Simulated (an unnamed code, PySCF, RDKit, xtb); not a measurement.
# Al2H3O−: from the formula to a structure, part 2 of 2

Task: start from the formula Al2H3O− (charge -1), draw up candidate structures, narrow them down in stages, and characterise the one that lies lowest at 298.15 K.

xtb, the unnamed code and PySCF; isolated molecules.

## 12. The ranking

Energies in kcal/mol from c343; G adds the thermal terms to the CCSD(T)/def2-SVPD + MP2/def2-TZVPPD - MP2/def2-SVPD energy. The columns left of the relaxed level are at the tight-binding geometries.

```tsv
label	SMILES	spin	GFN2-xTB	HF/STO-3G	r2SCAN-D4/def2-SVPD	PBE0-D3(BJ)/def2-SVPD	HF/def2-SVPD	MP2/def2-SVPD	CCSD(T)/def2-SVPD + MP2/def2-TZVPPD - MP2/def2-SVPD	G	share at equilibrium	T1
c343	[Al][O][AlH3-]	singlet	0.0	0.0	0.0	0.0	0.0	0.0	0.0	0.0	100.0 %	0.020
c398	[O]1[AlH][AlH2-]1	singlet	27.0	85.1	30.1	22.3	31.4	26.9	25.5	25.1	< 0.1 %	0.020
c536a	[O-][Al+][AlH3-]	singlet	29.9	55.9	39.0	37.3	52.3	38.2	40.7	40.1	< 0.1 %	0.027
```

Lowest found: c343, `[Al][O][AlH3-]`, a singlet of point group C3v. Bond lengths: Al1–O3 1.809 Å, Al2–O3 1.670 Å, Al1–H4 1.642 Å, Al1–H5 1.642 Å, Al1–H6 1.642 Å. Angles: Al1–O3–Al2 180.0°, O3–Al1–H4 108.5°, O3–Al1–H5 108.5°, O3–Al1–H6 108.5°, H4–Al1–H5 110.4°, H4–Al1–H6 110.4°, H5–Al1–H6 110.4°.

```xyz
6

Al   -0.4018   -0.6479   -0.5261
Al    0.3474    2.4097    0.9538
O    -0.0129    0.9419    0.2435
H    -1.7501   -1.2568    0.1864
H    -0.6628   -0.4020   -2.1285
H     0.8708   -1.6612   -0.3024
```

## 13. Density, orbitals and dipole (PBE0/def2-TZVPD)

input.yaml reads:

```yaml
crystal:
  periodic: [false, false, false]
  atoms:
    - symbol: Al
      position_ang: [-0.401788, -0.647911, -0.526101]
    - symbol: Al
      position_ang: [0.347437, 2.409691, 0.953838]
    - symbol: O
      position_ang: [-0.012874, 0.941875, 0.243529]
    - symbol: H
      position_ang: [-1.750104, -1.256783, 0.186396]
    - symbol: H
      position_ang: [-0.662826, -0.402017, -2.128521]
    - symbol: H
      position_ang: [0.870845, -1.661194, -0.302421]
basis:
  gaussian: {orbitals: def2-TZVPD}
output: {forces: true, orbitals: {seedname: orbitals}}
total_charge: -1
hamiltonian: {xc: {name: PBE0}}
```

The run is started by

```sh
$ dft run input.yaml --threads 1 --pin off --max-ram 2610MiB --events-out events.jsonl --progress --plain --runs-dir runs
```

What it wrote (excerpt; [...] marks lines left out):

```text
Warning: RAYON_NUM_THREADS=1 ignored (pool sized by the plan → 1); use --threads N
Functional definition: PBE0
  name "PBE0"
[...]
925 factors; their error is unknown
[...]
mean field -15285.87944111 eV, -561.7457083195 hartree, gradient 3.4e-5 eV, S^2 0.000000; 0 other end points of the search recorded, 0 dependent functions left out
[...]
reference -15285.87948014 eV, -561.7457097539 hartree; 19, 19 occupied and 134, 134 virtual orbitals, 925 factors
Total energy: -15285.87948014 eV, -561.7457097539 hartree
Atom 0 at    -0.401788    -0.647911    -0.526101 Å, force     0.082964     0.339795     0.164556 eV/Å
Atom 1 at     0.347437     2.409691     0.953838 Å, force    -0.142713    -0.580912    -0.281080 eV/Å
Atom 2 at    -0.012874     0.941875     0.243529 Å, force     0.062319     0.252027     0.121844 eV/Å
Atom 3 at    -1.750104    -1.256783     0.186396 Å, force     0.006715    -0.002690    -0.007423 eV/Å
Atom 4 at    -0.662826    -0.402017    -2.128521 Å, force     0.000165    -0.008014     0.006726 eV/Å
Atom 5 at     0.870845    -1.661194    -0.302421 Å, force    -0.009449    -0.000206    -0.004624 eV/Å
Dipole moment:     0.223967     0.914296     0.442549 e Å
```

Run time: 5.1 s. Hardware: 1 thread of Arm Neoverse V1, shared host.

## 14. Frequencies after a tight-binding relaxation (GFN2-xTB)

start.xyz reads:

```xyz
6
c343
Al    -0.401788    -0.647911    -0.526101
Al     0.347437     2.409691     0.953838
O     -0.012874     0.941875     0.243529
H     -1.750104    -1.256783     0.186396
H     -0.662826    -0.402017    -2.128521
H      0.870845    -1.661194    -0.302421
```

The run is started by

```sh
$ xtb start.xyz --gfn 2 --ohess tight --chrg -1
```

What it wrote (excerpt; [...] marks lines left out):

```text
* xtb version 6.7.1
[...]
          :  # basis functions                  27          :
[...]
          :  # electrons                        16          :
[...]
          :  Hamiltonian                  GFN2-xTB          :
[...]
          :  net charge                         -1          :
          :  unpaired electrons                  0          :
[...]
   *** convergence criteria satisfied after 14 iterations ***
[...]
   *** GEOMETRY OPTIMIZATION CONVERGED AFTER 7 ITERATIONS ***
[...]
   *** convergence criteria satisfied after 3 iterations ***
[...]
         ::                     SUMMARY                     ::
         :::::::::::::::::::::::::::::::::::::::::::::::::::::
         :: total energy              -8.055951466466 Eh    ::
         :: gradient norm              0.000099460540 Eh/a0 ::
         :: HOMO-LUMO gap              3.104223867748 eV    ::
         ::.................................................::
         :: SCC energy                -8.091489676500 Eh    ::
         :: -> isotropic ES            0.172310168948 Eh    ::
         :: -> anisotropic ES          0.006915199750 Eh    ::
         :: -> anisotropic XC         -0.000933972927 Eh    ::
         :: -> dispersion             -0.006304078777 Eh    ::
         :: repulsion energy           0.035538210034 Eh    ::
         :: add. restraining           0.000000000000 Eh    ::
         :: total charge              -1.000000000000 e     ::
         :::::::::::::::::::::::::::::::::::::::::::::::::::::
[...]
         8        2.0000           -0.1532569              -4.1703 (HOMO)
         9                         -0.0391787              -1.0661 (LUMO)
[...]
     #   Z          covCN         q      C6AA      α(0)
     1  13          3.386     0.334    94.138    19.771
     2  13          0.818     0.092   385.528    51.196
     3   8          1.468    -0.449    22.003     6.323
     4   1          0.857    -0.326    27.743     8.252
     5   1          0.857    -0.325    27.718     8.248
     6   1          0.857    -0.325    27.717     8.248
[...]
          | TOTAL ENERGY               -8.055951466466 Eh   |
          | TOTAL ENTHALPY             -8.028666715190 Eh   |
          | TOTAL FREE ENERGY          -8.061356811730 Eh   |
          | GRADIENT NORM               0.000099500931 Eh/α |
[...]
```

## 15. Electronic excitations (TD-CAM-B3LYP/def2-SVPD)

An in-house driver calls PySCF's response routines at TD-CAM-B3LYP/def2-SVPD; it has no typed input.

What it wrote:

```text
coarse grid: 6200 points
cycle   1  E = -561.4873617501  dE = -1.590e-01  |g| = 9.671e-01  |ddm| = 5.179e+00
cycle   2  E = -560.3112032577  dE =  1.176e+00  |g| = 2.415e+00  |ddm| = 6.124e+00
cycle   3  E = -561.7061896296  dE = -1.395e+00  |g| = 6.514e-02  |ddm| = 5.012e+00
cycle   4  E = -561.7084998476  dE = -2.310e-03  |g| = 1.818e-02  |ddm| = 3.524e-01
cycle   5  E = -561.7086490278  dE = -1.492e-04  |g| = 4.733e-03  |ddm| = 1.583e-01
cycle   6  E = -561.7086595237  dE = -1.050e-05  |g| = 8.277e-04  |ddm| = 4.512e-02
cycle   7  E = -561.7086602112  dE = -6.876e-07  |g| = 3.343e-04  |ddm| = 1.452e-02
final grid: 51104 points
cycle   8  E = -561.7949157805  dE = -4.297e-06  |g| = 9.798e-04  |ddm| = 2.844e-02
cycle   9  E = -561.7949156795  dE =  1.011e-07  |g| = 1.311e-03  |ddm| = 4.823e-03
cycle  10  E = -561.7949159974  dE = -3.180e-07  |g| = 1.941e-04  |ddm| = 1.322e-03
cycle  11  E = -561.7949160058  dE = -8.343e-09  |g| = 2.619e-05  |ddm| = 5.404e-04
cycle  12  E = -561.7949160061  dE = -2.963e-10  |g| = 4.445e-06  |ddm| = 1.429e-04
converged SCF energy = -561.7949160061

Static polarisability (au): isotropic 90.843, principal 86.264 86.265 99.999

Singlet excitations
state   eV       nm        f      main configurations
  1   5.0129    247.3   0.28834   H-2->L 0.91
  2   5.0130    247.3   0.28845   H-2->L+1 0.91
  3   5.1462    240.9   0.00000   H-1->L 0.36, H->L+1 0.36
  4   5.1850    239.1   0.00369   H->L 0.27, H-1->L+1 0.27, H->L+1 0.16
  5   5.1851    239.1   0.00380   H->L+1 0.27, H-1->L 0.27, H-1->L+1 0.16
  6   5.4225    228.6   0.04054   H->L 0.40, H-1->L+1 0.40
  7   5.6528    219.3   0.24699   H-2->L+2 0.82, H-2->L+4 0.08
  8   5.7186    216.8   0.03360   H->L+3 0.48, H-1->L+3 0.22, H->L+2 0.16

Triplet excitations (Tamm-Dancoff, eV): 3.0947 3.0947 4.8817
```

The roots found:

```tsv
excited state	energy (eV)	strength
1	5.013	0.2883
2	5.013	0.2884
3	5.146	0.0000
4	5.185	0.0037
5	5.185	0.0038
6	5.423	0.0405
7	5.653	0.2470
8	5.719	0.0336
```

## 16. NMR shieldings (GIAO PBE0/pcSseg-1)

An in-house driver calls PySCF's response routines at GIAO PBE0/pcSseg-1; it has no typed input.

What it wrote:

```text
coarse grid: 6200 points
cycle   1  E = -561.4280034192  dE = -8.203e-02  |g| = 9.878e-01  |ddm| = 2.105e+00
cycle   2  E = -558.6100230750  dE =  2.818e+00  |g| = 3.098e+00  |ddm| = 2.644e+00
cycle   3  E = -561.6361333235  dE = -3.026e+00  |g| = 1.551e-01  |ddm| = 2.374e+00
cycle   4  E = -561.6452103734  dE = -9.077e-03  |g| = 3.642e-02  |ddm| = 3.045e-01
cycle   5  E = -561.6455593745  dE = -3.490e-04  |g| = 9.540e-03  |ddm| = 5.753e-02
cycle   6  E = -561.6455754238  dE = -1.605e-05  |g| = 1.083e-03  |ddm| = 9.200e-03
cycle   7  E = -561.6455757421  dE = -3.183e-07  |g| = 2.113e-04  |ddm| = 1.398e-03
final grid: 51104 points
cycle   8  E = -561.6723905053  dE =  4.717e-06  |g| = 8.174e-03  |ddm| = 7.490e-03
cycle   9  E = -561.6723448094  dE =  4.570e-05  |g| = 1.747e-02  |ddm| = 1.355e-02
cycle  10  E = -561.6724026093  dE = -5.780e-05  |g| = 4.334e-04  |ddm| = 9.698e-03
cycle  11  E = -561.6724026498  dE = -4.053e-08  |g| = 3.687e-05  |ddm| = 4.205e-04
cycle  12  E = -561.6724026501  dE = -2.844e-10  |g| = 1.285e-05  |ddm| = 5.334e-05
converged SCF energy = -561.6724026501

GIAO shielding tensors (ppm)
atom      isotropic    diamagn.    paramagn.     s11        s22        s33       span
  0 Al     464.171     792.571    -328.399    448.802    448.813    494.900     46.098
  1 Al     464.739     793.956    -329.217    304.179    304.182    785.855    481.675
  2 O       77.293     395.231    -317.938    -75.130    -75.110    382.120    457.250
  3 H       27.099      28.958      -1.859     24.279     26.030     30.987      6.709
  4 H       27.098      28.912      -1.813     24.278     26.030     30.987      6.708
  5 H       27.098      29.068      -1.969     24.278     26.030     30.986      6.708
```

Isotropic shieldings, averaged over atoms that the bond graph makes equivalent (absolute, not shifts):

```tsv
atoms	shielding (ppm)
Al1	464.2
Al2	464.7
O3	77.3
H4, H5, H6	27.10
```

## 17. One electron fewer at the same geometry (PBE0/def2-TZVPD)

input.yaml reads:

```yaml
crystal:
  periodic: [false, false, false]
  atoms:
    - {symbol: Al, position_ang: [-0.401788, -0.647911, -0.526101]}
    - {symbol: Al, position_ang: [0.347437, 2.409691, 0.953838]}
    - {symbol: O, position_ang: [-0.012874, 0.941875, 0.243529]}
    - {symbol: H, position_ang: [-1.750104, -1.256783, 0.186396]}
    - {symbol: H, position_ang: [-0.662826, -0.402017, -2.128521]}
    - {symbol: H, position_ang: [0.870845, -1.661194, -0.302421]}
basis:
  gaussian:
    orbitals: def2-TZVPD
magnetization:
  spin_polarized: true
  initial_magnetization: 1
hamiltonian:
  xc: {name: PBE0}
```

The run is started by

```sh
$ dft run input.yaml --threads 1 --pin off --max-ram 2610MiB --events-out events.jsonl --progress --plain --runs-dir runs
```

What it wrote:

```text
Warning: RAYON_NUM_THREADS=1 ignored (pool sized by the plan → 1); use --threads N
[... 2 set-up lines as earlier in the session ...]
  parameter a = 0.25
  parameter kappa = 0.804
  parameter beta = 0.06672455060314922
  exchange = (1 - a)*pbe_x(kappa = kappa, mu = beta*pi^2/3) + a*exact_x
  correlation = pbe_c(beta = beta)
925 factors; their error is unknown
mean field evaluation 1: about -15271.6473 eV, gradient 4.8e1 eV
mean field evaluation 2: about -15123.4361 eV, gradient 1.4e2 eV
mean field evaluation 4: about -15279.1146 eV, gradient 1.4e1 eV
mean field evaluation 8: about -15280.9452 eV, gradient 7.1e0 eV
mean field evaluation 16: about -15281.6820 eV, gradient 1.5e-4 eV
mean field evaluation 32: about -15281.3354 eV, gradient 4.5e0 eV
mean field evaluation 64: about -15281.4116 eV, gradient 4.4e0 eV
mean field -15281.68203132 eV, -561.5914563548 hartree, gradient 5.3e-6 eV, S^2 0.760997; 6 other end points of the search recorded, 0 dependent functions left out
reference -15281.68206816 eV, -561.5914577086 hartree; 19, 18 occupied and 134, 135 virtual orbitals, 925 factors
Total energy: -15281.68206816 eV, -561.5914577086 hartree
```

Run time: 61 s. Hardware: 1 thread of Arm Neoverse V1, shared host; peak memory 0.5 GiB.

Difference from the parent: 4.20 eV.

## 18. The triplet at the same geometry (PBE0/def2-TZVPD)

input.yaml reads:

```yaml
crystal:
  periodic: [false, false, false]
  atoms:
    - symbol: Al
      position_ang: [-0.401788, -0.647911, -0.526101]
    - symbol: Al
      position_ang: [0.347437, 2.409691, 0.953838]
    - symbol: O
      position_ang: [-0.012874, 0.941875, 0.243529]
    - symbol: H
      position_ang: [-1.750104, -1.256783, 0.186396]
    - symbol: H
      position_ang: [-0.662826, -0.402017, -2.128521]
    - symbol: H
      position_ang: [0.870845, -1.661194, -0.302421]
basis:
  gaussian:
    orbitals: def2-TZVPD
total_charge: -1
hamiltonian:
  xc: {name: PBE0}
magnetization:
  spin_polarized: true
  initial_magnetization: 2
```

The run is started by

```sh
$ dft run input.yaml --threads 1 --pin off --max-ram 2610MiB --events-out events.jsonl --progress --plain --runs-dir runs
```

What it wrote (excerpt; [...] marks lines left out):

```text
Warning: RAYON_NUM_THREADS=1 ignored (pool sized by the plan → 1); use --threads N
[... 7 set-up lines as earlier in the session ...]
925 factors; their error is unknown
mean field evaluation 1: about -15281.8511 eV, gradient 1.2e1 eV
mean field evaluation 2: about -15281.8685 eV, gradient 1.6e1 eV
mean field evaluation 4: about -15282.9439 eV, gradient 7.9e-1 eV
mean field evaluation 8: about -15282.9514 eV, gradient 4.7e-2 eV
mean field evaluation 16: about -15282.9814 eV, gradient 4.5e-5 eV
mean field evaluation 32: about -15282.9804 eV, gradient 2.8e-1 eV
mean field evaluation 64: about -15282.9814 eV, gradient 3.9e-5 eV
mean field -15282.98141013 eV, -561.6392076455 hartree, gradient 4.6e-7 eV, S^2 2.002977; 5 other end points of the search recorded, 0 dependent functions left out
reference -15282.98144893 eV, -561.6392090713 hartree; 20, 18 occupied and 133, 135 virtual orbitals, 925 factors
Total energy: -15282.98144893 eV, -561.6392090713 hartree
```

It took 3.2 min on 1 thread of Arm Neoverse V1, shared host.

It lies 2.90 eV above the singlet.

## 19. Stability of the closed-shell solution (PBE0/def2-SVP)

run.py reads:

```python
from pyscf import gto, dft

molecule = gto.Mole()
molecule.atom = '''
Al  -0.401788  -0.647911  -0.526101
Al   0.347437   2.409691   0.953838
O   -0.012874   0.941875   0.243529
H   -1.750104  -1.256783   0.186396
H   -0.662826  -0.402017  -2.128521
H    0.870845  -1.661194  -0.302421
'''
molecule.verbose = 3
molecule.basis = 'def2-svp'
molecule.spin = 0
molecule.charge = -1
molecule.max_memory = 1860
molecule.build()

myscf = dft.RKS(molecule)
myscf.xc = 'pbe0'
myscf = myscf.density_fit(auxbasis='def2-universal-jkfit')
myscf.grids.level = 3
myscf.max_cycle = 100
myscf.kernel()
if not myscf.converged:
    myscf = myscf.newton().run(myscf.mo_coeff, myscf.mo_occ)

e_tot = myscf.e_tot
print('E = %.10f Eh' % e_tot)
mo_i, mo_e, stable_i, stable_e = myscf.stability(internal=True, external=True, return_status=True)
print('stable: internal', stable_i, 'external', stable_e)
```

The run is started by

```sh
$ OMP_NUM_THREADS=1 python run.py
```

What it wrote:

```text
converged SCF energy = -561.477541607664
E = -561.4775416077 Eh
<class 'pyscf.df.df_jk.DFRKS'> wavefunction is stable in the internal stability analysis
<class 'pyscf.df.df_jk.DFRKS'> wavefunction is stable in the real -> complex stability analysis
<class 'pyscf.df.df_jk.DFRKS'> wavefunction is stable in the RHF/RKS -> UHF/UKS stability analysis
stable: internal True external True
```

## 20. Summary of results

This closing draws on all 2 parts.

| quantity | value |
| --- | --- |
| lowest structure found | [Al][O][AlH3-], singlet, C3v |
| next finalist | [O]1[AlH][AlH2-]1, singlet, 25.1 kcal/mol higher in G |
| share at equilibrium, among the finalists | 100.0 % |
| funnel | 24 starts, 11 minima at GFN2-xTB, 8 screening runs, 3 relaxed, 3 ranked |
| harmonic wavenumbers, lowest and highest (PBE0-D3(BJ)/def2-SVPD) | 93 and 1748 cm⁻¹ |
| rotational constants, same geometry | 2.3, 0.09262 cm⁻¹ |
| HOMO energy (PBE0/def2-TZVPD) | -2.39 eV |
| LUMO energy (PBE0/def2-TZVPD) | 2.61 eV |
| HOMO–LUMO gap (to an unbound level, set by the basis) (PBE0/def2-TZVPD) | 5.00 eV |
| lowest excitation (TD-CAM-B3LYP/def2-SVPD) | 5.01 eV (f = 0.288) |
| lowest triplet excitation, same level, Tamm-Dancoff | 3.09 eV |
| vertical detachment energy | 4.20 eV |
| vertical triplet less singlet | +2.90 eV |

**Reading.** `[Al][O][AlH3-]` comes out lowest. The margin of 25.1 kcal/mol over the next finalist is beyond the usual error of the last level; it says nothing of structures that weren't ranked. GFN2-xTB, HF/STO-3G, r2SCAN-D4/def2-SVPD, PBE0-D3(BJ)/def2-SVPD, HF/def2-SVPD and MP2/def2-SVPD already put its bonding pattern lowest among the structures in one piece. A large T1 diagnostic among the finalists warns that one reference determinant may not suffice. It concerns: the winner; the finalist [O-][Al+][AlH3-] (singlet). In an anion, excitations above the detachment energy lie in the continuum and hang on the basis, so they needn't be bound states. Lowest found is not proven lowest: the search is finite, and each finalist counts with one conformer. Patterns outside the rules of the enumeration were met only by chance.
